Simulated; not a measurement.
Stretching the C1–S2 bond in CS (multiplicity 1 held). Energies count from the point at 1.532 Å.


R- and RO- levels are restricted; in cc, def2 and unpolarised 6-31G sets they are followed outwards from rest. Unrestricted levels (U-) break spin symmetry where that is lower. Active spaces are followed from rest. Levels need not reach the same state.

Correlated levels freeze the cores.

Run with an electronic-structure code (Gaussian basis) for Hartree–Fock, density functionals and correlated methods. Each number belongs to the level named beside it.

Energies in kJ/mol.

```json
[
 {"R (Å)": "1.226", "U-PBE/cc-pV(T+d)Z": "484", "R-B3LYP/cc-pV(T+d)Z": "461", "R-SCS-MP2/cc-pV(T+d)Z": "481", "FIC-MRCISD+Q on CASSCF(10,8)/cc-pV(T+d)Z": "492"},
 {"R (Å)": "1.379", "U-PBE/cc-pV(T+d)Z": "96", "R-B3LYP/cc-pV(T+d)Z": "85", "R-SCS-MP2/cc-pV(T+d)Z": "92", "FIC-MRCISD+Q on CASSCF(10,8)/cc-pV(T+d)Z": "98"},
 {"R (Å)": "1.532", "U-PBE/cc-pV(T+d)Z": "0", "R-B3LYP/cc-pV(T+d)Z": "0", "R-SCS-MP2/cc-pV(T+d)Z": "0", "FIC-MRCISD+Q on CASSCF(10,8)/cc-pV(T+d)Z": "0"},
 {"R (Å)": "1.685", "U-PBE/cc-pV(T+d)Z": "36", "R-B3LYP/cc-pV(T+d)Z": "47", "R-SCS-MP2/cc-pV(T+d)Z": "44", "FIC-MRCISD+Q on CASSCF(10,8)/cc-pV(T+d)Z": "36"},
 {"R (Å)": "1.838", "U-PBE/cc-pV(T+d)Z": "126", "R-B3LYP/cc-pV(T+d)Z": "146", "R-SCS-MP2/cc-pV(T+d)Z": "145", "FIC-MRCISD+Q on CASSCF(10,8)/cc-pV(T+d)Z": "124"},
 {"R (Å)": "2.068", "U-PBE/cc-pV(T+d)Z": "286", "R-B3LYP/cc-pV(T+d)Z": "320", "R-SCS-MP2/cc-pV(T+d)Z": "344", "FIC-MRCISD+Q on CASSCF(10,8)/cc-pV(T+d)Z": "278"},
 {"R (Å)": "2.298", "U-PBE/cc-pV(T+d)Z": "426", "R-B3LYP/cc-pV(T+d)Z": "482", "R-SCS-MP2/cc-pV(T+d)Z": "594", "FIC-MRCISD+Q on CASSCF(10,8)/cc-pV(T+d)Z": "412"},
 {"R (Å)": "2.681", "U-PBE/cc-pV(T+d)Z": "577", "R-B3LYP/cc-pV(T+d)Z": "697", "R-SCS-MP2/cc-pV(T+d)Z": "862", "FIC-MRCISD+Q on CASSCF(10,8)/cc-pV(T+d)Z": "565"},
 {"R (Å)": "3.064", "U-PBE/cc-pV(T+d)Z": "661", "R-B3LYP/cc-pV(T+d)Z": "843", "R-SCS-MP2/cc-pV(T+d)Z": "953", "FIC-MRCISD+Q on CASSCF(10,8)/cc-pV(T+d)Z": "638"},
 {"R (Å)": "3.524", "U-PBE/cc-pV(T+d)Z": "714", "R-B3LYP/cc-pV(T+d)Z": "948", "R-SCS-MP2/cc-pV(T+d)Z": "995", "FIC-MRCISD+Q on CASSCF(10,8)/cc-pV(T+d)Z": "675"},
 {"R (Å)": "4.136", "U-PBE/cc-pV(T+d)Z": "741", "R-B3LYP/cc-pV(T+d)Z": "997", "R-SCS-MP2/cc-pV(T+d)Z": "1015", "FIC-MRCISD+Q on CASSCF(10,8)/cc-pV(T+d)Z": "680"},
 {"R (Å)": "4.902", "U-PBE/cc-pV(T+d)Z": "748", "R-B3LYP/cc-pV(T+d)Z": "1014", "R-SCS-MP2/cc-pV(T+d)Z": "1021", "FIC-MRCISD+Q on CASSCF(10,8)/cc-pV(T+d)Z": "682"},
 {"R (Å)": "6.128", "U-PBE/cc-pV(T+d)Z": "749", "R-B3LYP/cc-pV(T+d)Z": "1022", "R-SCS-MP2/cc-pV(T+d)Z": "1024", "FIC-MRCISD+Q on CASSCF(10,8)/cc-pV(T+d)Z": "683"}
]
```

Doubts at one or more of the structures used: a spin-contaminated determinant (U-PBE/cc-pV(T+d)Z); a restricted determinant that unrestricted orbitals would lower (R-B3LYP/cc-pV(T+d)Z, R-SCS-MP2/cc-pV(T+d)Z).

The program is a quantum-chemistry and plane-wave code.
